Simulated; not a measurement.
Input file:

```yaml
crystal:
  periodic: [false, false, false]
  atoms:
    - {symbol: C, position_ang: [0.000000, 1.142498, 0.000000]}
    - {symbol: Ge, position_ang: [0.000000, -0.085908, 1.395128]}
    - {symbol: Ge, position_ang: [0.000000, -0.085908, -1.395128]}
    - {symbol: H, position_ang: [0.000000, -1.231762, 0.000000]}
basis:
  gaussian: {orbitals: cc-pVDZ}
total_charge: 1
magnetization: {spin_polarized: false, initial_magnetization: 2}
correlation: {active_space: {ras: {orbitals: [5, 2, 37], electrons: 13, max_holes: 2, max_particles: 2}, fixed_orbitals: true}}
accuracy: high
scf: {lower_state_search: off}
```

```sh
$ dft run in.yaml --threads 1 --pin off --events-out ev --progress --plain --max-ram 2393MiB
```

**Question.** How does this run end?

**Answer.** Stopped by an error. The input was made wrong on purpose (electron count of the space is wrong), so the run isn't a sound calculation of what was asked.
```
these checks for a lower state are left out or cut short: stability, starts, cluster_reference, orbital_swaps, neighbouring_geometries, increment
1600 factors; integrals over basis functions are off by at most 4.4e-9 eV
mean field evaluation 1: about -113972.3600 eV, gradient 4.1e1 eV
mean field evaluation 2: about -113972.4276 eV, gradient 4.1e1 eV
mean field evaluation 4: about -113979.4801 eV, gradient 4.2e0 eV
mean field evaluation 8: about -113980.0864 eV, gradient 1.2e0 eV
mean field evaluation 16: about -113980.1120 eV, gradient 2.4e-8 eV
mean field -113980.11202061 eV, -4188.6918582627 hartree, gradient 3.2e-8 eV, S^2 2.000000; 0 other end points of the search recorded, 0 dependent functions left out
reference -113980.11202061 eV, -4188.6918582627 hartree; 36, 34 occupied and 37, 39 virtual orbitals, 1600 factors
Error: 13 electrons in 44 orbitals form no window around the highest filled level of the reference
```

The calculation behind this (4 atoms in its input) lasted 2.8 s of wall time on one thread of Intel Xeon Platinum 8488C. The host was shared, and the program was a development build.
